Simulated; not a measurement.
A rate constant, worked out

An elementary step of C$_{2}$H$_{5}$FO, closed shell (C₂H₄O (CC=O) + HF → C₂H₄O (C=CO) + HF; H–C, H–F broken or loosened, H–F, O–H formed or tightened). The start structure is the complex of the reactants, bound by 0.42 eV, and the electronic barrier above it is 1.778 eV by CCSD(T) at an estimated basis limit (MP2 extrapolated from triple and quadruple zeta, plus CCSD(T) − MP2 in triple zeta). Basis: def2-TZVPP and def2-QZVPP; cores frozen in the correlated methods. Extrapolation: Hartree–Fock as exp(−7.88 √X), correlation as X^−2.97. Harmonic wavenumbers at PBE0-D4/def2-TZVP, in cm⁻¹:

Start: 102, 109, 162, 253, 535, 750, 817, 852, 910, 1143, 1160, 1376, 1428, 1454, 1462, 1815, 2961, 3047, 3110, 3175, 3563.

Saddle: 1499i, 301, 448, 511, 612, 745, 823, 998, 1077, 1135, 1230, 1288, 1367, 1462, 1561, 1649, 1707, 2213, 3113, 3123, 3230.

Q: Work out the transition-state-theory rate constant at 800 K from these numbers alone (harmonic vibrations; rotation, path degeneracy and anharmonicity left out), and the Wigner tunnelling factor. Use 1 cm⁻¹ = 1.2398 × 10⁻⁴ eV and k_B = 8.617 × 10⁻⁵ eV/K.

A: Zero-point energies, half the sums: start 30184/2 cm⁻¹ = 1.8712 eV; saddle, real modes only, 28593/2 cm⁻¹ = 1.7725 eV.
Barrier with zero-point energy: 1.778 + 1.7725 − 1.8712 = 1.6793 eV.
k_BT = 0.06894 eV, so the barrier is 24.36 k_BT.
Vibrational partition functions from the zero-point level, ln q = −Σ ln(1 − exp(−hν/k_BT)): start 8.042, saddle 3.992.
k = (k_BT/h) exp(ln q‡ − ln q) exp(−E0/k_BT), with log₁₀(k_BT/h in s⁻¹) = 13.22: log₁₀ k = 13.22 + (-4.050 − 24.36)/2.3026 = 0.88, so k ≈ 8 × 10^(0) s⁻¹.
Wigner factor: 1 + (hν‡/k_BT)²/24 = 1 + (2.70)²/24 = 1.30. A change of 1 kcal/mol (0.043 eV) in the barrier would change k by a factor of 1.9 at this temperature.

No T1 diagnostic of these runs exceeds 0.019.

For scale, one of the runs: CCSD(T)/def2-TZVPP, 194 basis functions, launched by `dft run in.yaml --threads 4 --pin off --events-out ev --progress --plain --max-ram 9574MiB`. Hardware: 4 CPU threads of a Oxide Virtual Turin-like, shared host. Wall time 41 s; peak host memory 2.4 GiB.
